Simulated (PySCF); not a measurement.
# C₅H₇N: electronic excitations at several levels of theory

How much do the electronic excitations of C₅H₇N (`C=CC(=N)C=C`) depend on the level of theory, and what does each level cost?

The runs use PySCF 2.14.0, with density-fitted response routines of our own; the level of theory stands in each step. All values are computed, except where a source is named. Atoms are numbered from 0 throughout.

**1. The starting structure**

13 atoms, charge 0, multiplicity 1; geometry from: MMFF94s. The atoms were then displaced at random by about 0.03 Å, so the start is not that level's minimum.

Bonds of the start (Å): C0–C1 1.40, C1–C2 1.54, C2–N3 1.30, C2–C4 1.45, C4–C5 1.34, C0–H6 1.03, C0–H7 1.16, C1–H8 1.11, N3–H9 0.91, C4–H10 1.12, C5–H11 1.06, C5–H12 1.14.

**2. Geometry optimisation at PBE0-D3(BJ)/def2-SVP**

What the job is given:

```
{"job": {"xc": "PBE0", "basis": "def2-SVP", "d3": "d3bj", "grid": 1, "shake": 0.03, "kind": "geom"}, "charge": 0, "multiplicity": 1}
C      2.456060    -0.077810     0.288810
C      1.114650    -0.365110     0.543690
C     -0.118690     0.150830    -0.221140
N      0.079680     0.995180    -1.193910
C     -1.358900    -0.409850     0.279000
C     -2.527160    -0.021060    -0.253610
H      3.239570    -0.419530     0.863590
H      2.716310     0.702700    -0.529150
H      0.939580    -1.032100     1.419710
H      0.927940     1.258470    -1.374820
H     -1.360230    -1.092800     1.168570
H     -2.539160     0.661930    -1.061120
H     -3.539030    -0.402970     0.092600
```

On the command line:

```console
> OMP_NUM_THREADS=1 python probes_run.py task.json out
```

This one command runs all jobs of the session in turn.

What it wrote:

```text
step   0  E = -248.91672395  max force = 0.176574
step   1  E = -248.95111687  max force = 0.036136
step   2  E = -248.95184631  max force = 0.016205
step   3  E = -248.95373494  max force = 0.008493
step   4  E = -248.95410251  max force = 0.002088
step   5  E = -248.95404684  max force = 0.002464
step   6  E = -248.95417259  max force = 0.000851
step   7  E = -248.95418083  max force = 0.000682
step   8  E = -248.95419621  max force = 0.000772
step   9  E = -248.95421534  max force = 0.000950
step  10  E = -248.95424658  max force = 0.000619
step  11  E = -248.95428808  max force = 0.000475
step  12  E = -248.95433693  max force = 0.000438
step  13  E = -248.95435362  max force = 0.000382
step  14  E = -248.95435519  max force = 0.000163
optimisation converged
```

Run time: 69 s. Hardware: 1 thread of Arm Neoverse V1, shared host; peak memory 0.5 GiB.

Step by step: (the energy doesn't fall at every step)

| step | energy from step 0 (eV) | largest force component (eV/Å) |
| --- | --- | --- |
| 0 | 0.0000 | 9.0798 |
| 1 | -0.9359 | 1.8582 |
| 2 | -0.9557 | 0.8333 |
| 3 | -1.0071 | 0.4367 |
| 4 | -1.0171 | 0.1074 |
| 5 | -1.0156 | 0.1267 |
| 6 | -1.0190 | 0.0438 |
| 7 | -1.0193 | 0.0351 |
| 8 | -1.0197 | 0.0397 |
| 9 | -1.0202 | 0.0489 |
| 10 | -1.0210 | 0.0318 |
| 11 | -1.0222 | 0.0244 |
| 12 | -1.0235 | 0.0225 |
| 13 | -1.0240 | 0.0196 |
| 14 | -1.0240 | 0.0084 |

Distances of close pairs at the start and the end, largest changes first:

| bond | before (Å) | after (Å) | change (Å) |
| --- | --- | --- | --- |
| N3–H9 | 0.906 | 1.024 | +0.117 |
| C0–H7 | 1.160 | 1.095 | -0.065 |
| C0–H6 | 1.030 | 1.092 | +0.062 |
| C0–C1 | 1.395 | 1.336 | -0.060 |
| C1–C2 | 1.540 | 1.486 | -0.054 |
| C5–H12 | 1.136 | 1.092 | -0.043 |
| C5–H11 | 1.058 | 1.094 | +0.036 |
| C2–C4 | 1.450 | 1.484 | +0.034 |

The next job starts from the end point, and lists it.

| at the end point | value |
| --- | --- |
| point group (found at 0.08 Å tolerance) | C1 |
| rotational constants (GHz, main isotopes) | 9.443, 2.254, 1.850 |
| dipole moment (D) | 1.95 |

**3. Excited states and response: HF/def2-SVPD**

What the job is given:

```
{"job": {"kind": "uv", "xc": "HF", "basis": "def2-SVPD", "ip": true}, "charge": 0, "multiplicity": 1}
C      2.395119    -0.134763     0.106268
C      1.160383    -0.194277     0.612376
C     -0.064411     0.256710    -0.098809
N     -0.093863     1.145333    -1.017192
C     -1.324073    -0.405740     0.320561
C     -2.505393    -0.156986    -0.251107
H      3.261394    -0.479630     0.675383
H      2.584456     0.248160    -0.902309
H      1.010228    -0.628603     1.607308
H      0.843459     1.526346    -1.174238
H     -1.248756    -1.134890     1.133914
H     -2.571803     0.570742    -1.064958
H     -3.416119    -0.664525     0.075024
```

Level: TDDFT HF/def2-SVPD, vertical, gas phase, core orbitals frozen in the response.

What it wrote:

```text
final grid: 104640 points
cycle   1  E = -247.5293356701  dE =  1.113e+00  |g| = 5.262e-01  |ddm| = 5.474e+00
cycle   2  E = -247.6057660058  dE = -7.643e-02  |g| = 2.865e-01  |ddm| = 1.547e+00
cycle   3  E = -247.6238596482  dE = -1.809e-02  |g| = 9.345e-02  |ddm| = 1.098e+00
cycle   4  E = -247.6267561916  dE = -2.897e-03  |g| = 1.877e-02  |ddm| = 2.328e-01
cycle   5  E = -247.6269063537  dE = -1.502e-04  |g| = 7.115e-03  |ddm| = 8.015e-02
cycle   6  E = -247.6269368123  dE = -3.046e-05  |g| = 3.299e-03  |ddm| = 4.166e-02
cycle   7  E = -247.6269464473  dE = -9.635e-06  |g| = 1.492e-03  |ddm| = 2.377e-02
cycle   8  E = -247.6269480334  dE = -1.586e-06  |g| = 4.616e-04  |ddm| = 1.022e-02
cycle   9  E = -247.6269482519  dE = -2.185e-07  |g| = 1.425e-04  |ddm| = 3.160e-03
cycle  10  E = -247.6269482719  dE = -2.000e-08  |g| = 4.377e-05  |ddm| = 9.188e-04
cycle  11  E = -247.6269482733  dE = -1.358e-09  |g| = 1.430e-05  |ddm| = 2.259e-04
cycle  12  E = -247.6269482734  dE = -1.415e-10  |g| = 4.974e-06  |ddm| = 8.911e-05
converged SCF energy = -247.6269482734

Static polarisability (au): isotropic 68.831, principal 44.857 65.170 96.465

Singlet excitations
state   eV       nm        f      main configurations
  1   5.3343    232.4   0.00399   H-2->L 0.72
  2   5.5334    224.1   0.06699   H->L 0.84
  3   6.4550    192.1   0.69368   H-1->L 0.76, H->L+4 0.11
  4   7.6223    162.7   0.05415   H->L+1 0.61, H->L+2 0.08
  5   7.9112    156.7   0.00200   H-1->L+1 0.42, H->L+2 0.39
  6   8.2546    150.2   0.02416   H-4->L 0.49, H-3->L 0.12, H-4->L+4 0.09
  7   8.4167    147.3   0.01229   H->L+3 0.42, H->L+2 0.11, H->L+5 0.10
  8   8.5353    145.3   0.03305   H->L+4 0.47, H-4->L 0.09
  9   8.7509    141.7   0.05042   H->L+3 0.16, H-1->L+3 0.13, H-5->L 0.12
 10   8.8279    140.4   0.17357   H-1->L+4 0.23, H-3->L 0.20, H->L+6 0.09

Triplet excitations (Tamm-Dancoff, eV): 2.5287 3.2455 4.5202 4.6555
Vertical ionisation energy (delta-SCF) = 7.9387 eV
```

Wall time 17 s (1 thread of Arm Neoverse V1, shared host); peak memory 0.72 GiB.

Frontier orbitals and where they lie:

| orbital | eV | atoms |
| --- | --- | --- |
| HOMO−3 | -13.57 | C2 28 %, N3 25 %, C4 13 % |
| HOMO−2 | -11.59 | N3 56 %, C2 13 %, C1 10 % |
| HOMO−1 | -10.53 | C1 27 %, C0 27 %, C4 14 % |
| HOMO | -9.57 | N3 26 %, C5 21 %, C4 20 % |
| LUMO | 1.75 | C2 18 %, N3 15 %, C0 14 % |
| LUMO+1 | 2.72 | C0 33 %, C1 14 %, H6 12 % |
| LUMO+2 | 3.12 | C5 18 %, C0 15 %, C4 13 % |

With each of the 10 states as a Gaussian band of 0.4 eV half-width at 1/e, the curve within the window shown has maxima at 192 nm (ε 28,000), 162 nm (ε 2,400), 142 nm (ε 10,000) L/(mol cm). Beyond the last state computed it falls off for lack of states. The curve at chosen wavelengths:

```csv
nm,ε (L/mol/cm)
136,5023
141,10206
146,7502
151,3410
156,2130
161,2354
166,2012
171,1464
176,3329
181,10317
186,20939
191,27787
196,25573
202,15554
207,8192
212,4379
217,3199
222,3027
227,2843
232,2363
237,1710
242,1090
247,621
252,321
257,153
262,68
```

Further results of this job:

| property | computed |
| --- | --- |
| dipole moment (D) | 2.20 |
| polarisability (Å³) | 10.20 |
| HOMO–LUMO gap (eV) | 11.32 |
| −ε(HOMO) (eV) | 9.57 |

**4. Excited states and response: LDA/def2-SVPD**

Settings changed since step 3:

```diff
@@ -1,2 +1,2 @@
-{"job": {"kind": "uv", "xc": "HF", "basis": "def2-SVPD", "ip": true}, "charge": 0, "multiplicity": 1}
+{"job": {"kind": "uv", "xc": "LDA", "basis": "def2-SVPD", "ip": true}, "charge": 0, "multiplicity": 1}
 C      2.395119    -0.134763     0.106268
```

Method: TDDFT LDA/def2-SVPD, vertical, gas phase, core orbitals frozen in the response.

What it wrote:

```text
coarse grid: 10832 points
cycle   1  E = -246.8573717951  dE =  4.399e-01  |g| = 5.458e-01  |ddm| = 6.394e+00
cycle   2  E = -246.6947088260  dE =  1.627e-01  |g| = 9.753e-01  |ddm| = 4.324e+00
cycle   3  E = -246.9109531554  dE = -2.162e-01  |g| = 3.312e-01  |ddm| = 3.563e+00
cycle   4  E = -246.9391267566  dE = -2.817e-02  |g| = 4.027e-02  |ddm| = 6.458e-01
cycle   5  E = -246.9390898019  dE =  3.695e-05  |g| = 4.106e-02  |ddm| = 1.381e-01
cycle   6  E = -246.9395700941  dE = -4.803e-04  |g| = 6.928e-03  |ddm| = 7.302e-02
cycle   7  E = -246.9395817825  dE = -1.169e-05  |g| = 2.465e-03  |ddm| = 1.596e-02
cycle   8  E = -246.9395833780  dE = -1.595e-06  |g| = 7.842e-04  |ddm| = 4.837e-03
final grid: 104640 points
cycle   9  E = -247.0071418928  dE = -4.422e-05  |g| = 4.266e-03  |ddm| = 1.701e-01
cycle  10  E = -247.0071279555  dE =  1.394e-05  |g| = 8.478e-03  |ddm| = 2.035e-02
cycle  11  E = -247.0071454213  dE = -1.747e-05  |g| = 2.100e-03  |ddm| = 1.548e-02
cycle  12  E = -247.0071466282  dE = -1.207e-06  |g| = 3.592e-04  |ddm| = 3.714e-03
cycle  13  E = -247.0071466268  dE =  1.314e-09  |g| = 3.650e-04  |ddm| = 1.178e-03
cycle  14  E = -247.0071466612  dE = -3.431e-08  |g| = 4.289e-05  |ddm| = 7.881e-04
cycle  15  E = -247.0071466614  dE = -2.186e-10  |g| = 3.217e-05  |ddm| = 1.024e-04
cycle  16  E = -247.0071466617  dE = -2.943e-10  |g| = 4.413e-06  |ddm| = 5.616e-05
converged SCF energy = -247.0071466617

Static polarisability (au): isotropic 73.743, principal 46.320 69.971 104.938

Singlet excitations
state   eV       nm        f      main configurations
  1   3.4335    361.1   0.00163   H->L 0.98
  2   4.3168    287.2   0.04257   H-1->L 0.81
  3   4.7183    262.8   0.08145   H-2->L 0.72, H-1->L+1 0.09
  4   5.0918    243.5   0.00833   H->L+1 0.90
  5   5.7134    217.0   0.00135   H-3->L 0.98
  6   6.0897    203.6   0.34823   H-1->L+1 0.71, H-2->L 0.13
  7   6.3649    194.8   0.02206   H->L+2 0.79, H-4->L 0.09, H-5->L 0.09
  8   6.3697    194.6   0.00999   H-4->L 0.62, H-5->L 0.19, H->L+2 0.16
  9   6.5780    188.5   0.01062   H-5->L 0.45, H-1->L+2 0.22, H-4->L 0.12
 10   6.6399    186.7   0.02232   H-1->L+2 0.75, H-5->L 0.08

Triplet excitations (Tamm-Dancoff, eV): 2.9339 3.0427 3.8278 4.9381
Vertical ionisation energy (delta-SCF) = 9.3547 eV
Vertical electron affinity (delta-SCF) = 0.4595 eV
```

Wall time 1.7 min (1 thread of Arm Neoverse V1, shared host); peak memory 0.51 GiB.

Key values: HOMO -6.26 eV, LUMO -3.10 eV; lowest singlet 3.43 eV.

**5. Excited states and response: PBE/def2-SVPD**

Settings changed since step 4:

```diff
@@ -1,2 +1,2 @@
-{"job": {"kind": "uv", "xc": "LDA", "basis": "def2-SVPD", "ip": true}, "charge": 0, "multiplicity": 1}
+{"job": {"kind": "uv", "xc": "PBE", "basis": "def2-SVPD", "ip": true}, "charge": 0, "multiplicity": 1}
 C      2.395119    -0.134763     0.106268
```

Method: TDDFT PBE/def2-SVPD, vertical, gas phase, core orbitals frozen in the response.

What it wrote:

```text
coarse grid: 10832 points
cycle   1  E = -248.8128751046  dE =  4.573e-01  |g| = 5.366e-01  |ddm| = 6.348e+00
cycle   2  E = -248.6472407874  dE =  1.656e-01  |g| = 9.734e-01  |ddm| = 4.797e+00
cycle   3  E = -248.8633861321  dE = -2.161e-01  |g| = 3.270e-01  |ddm| = 4.057e+00
cycle   4  E = -248.8914572615  dE = -2.807e-02  |g| = 3.480e-02  |ddm| = 6.607e-01
cycle   5  E = -248.8913466758  dE =  1.106e-04  |g| = 3.908e-02  |ddm| = 1.340e-01
cycle   6  E = -248.8917817367  dE = -4.351e-04  |g| = 6.902e-03  |ddm| = 7.323e-02
cycle   7  E = -248.8917936243  dE = -1.189e-05  |g| = 2.342e-03  |ddm| = 1.546e-02
cycle   8  E = -248.8917950443  dE = -1.420e-06  |g| = 7.847e-04  |ddm| = 4.702e-03
final grid: 104640 points
cycle   9  E = -248.9380620974  dE = -3.558e-05  |g| = 1.122e-02  |ddm| = 2.283e-01
cycle  10  E = -248.9380233807  dE =  3.872e-05  |g| = 1.657e-02  |ddm| = 6.697e-02
cycle  11  E = -248.9380908996  dE = -6.752e-05  |g| = 4.670e-03  |ddm| = 4.698e-02
cycle  12  E = -248.9380966948  dE = -5.795e-06  |g| = 5.365e-04  |ddm| = 9.347e-03
cycle  13  E = -248.9380967319  dE = -3.714e-08  |g| = 3.620e-04  |ddm| = 1.733e-03
cycle  14  E = -248.9380967686  dE = -3.666e-08  |g| = 4.061e-05  |ddm| = 6.656e-04
cycle  15  E = -248.9380967687  dE = -1.568e-10  |g| = 3.400e-05  |ddm| = 1.179e-04
cycle  16  E = -248.9380967690  dE = -2.859e-10  |g| = 9.352e-06  |ddm| = 6.296e-05
converged SCF energy = -248.9380967690

Static polarisability (au): isotropic 72.997, principal 45.541 69.304 104.147

Singlet excitations
state   eV       nm        f      main configurations
  1   3.5531    348.9   0.00183   H->L 0.95
  2   4.3562    284.6   0.04279   H-1->L 0.80
  3   4.7458    261.3   0.08397   H-2->L 0.74, H-1->L+1 0.08
  4   5.2128    237.8   0.00667   H->L+1 0.89
  5   5.9102    209.8   0.00599   H-3->L 0.96
  6   6.1061    203.0   0.34149   H-1->L+1 0.68, H-2->L 0.13
  7   6.3201    196.2   0.03076   H->L+2 0.95
  8   6.4975    190.8   0.02251   H-1->L+2 0.90
  9   6.5541    189.2   0.00661   H-5->L 0.54, H-4->L 0.31
 10   6.6397    186.7   0.01200   H-5->L 0.41, H-4->L 0.26, H-2->L+1 0.18

Triplet excitations (Tamm-Dancoff, eV): 2.8643 3.0254 3.6956 4.9660
Vertical ionisation energy (delta-SCF) = 9.0969 eV
Vertical electron affinity (delta-SCF) = 0.2426 eV
```

Run time: 2.1 min. Hardware: 1 thread of Arm Neoverse V1, shared host; peak memory 0.53 GiB.

This run: HOMO -6.14 eV, LUMO -2.85 eV; lowest singlet 3.55 eV.

(Continued in part 2 of 2.)
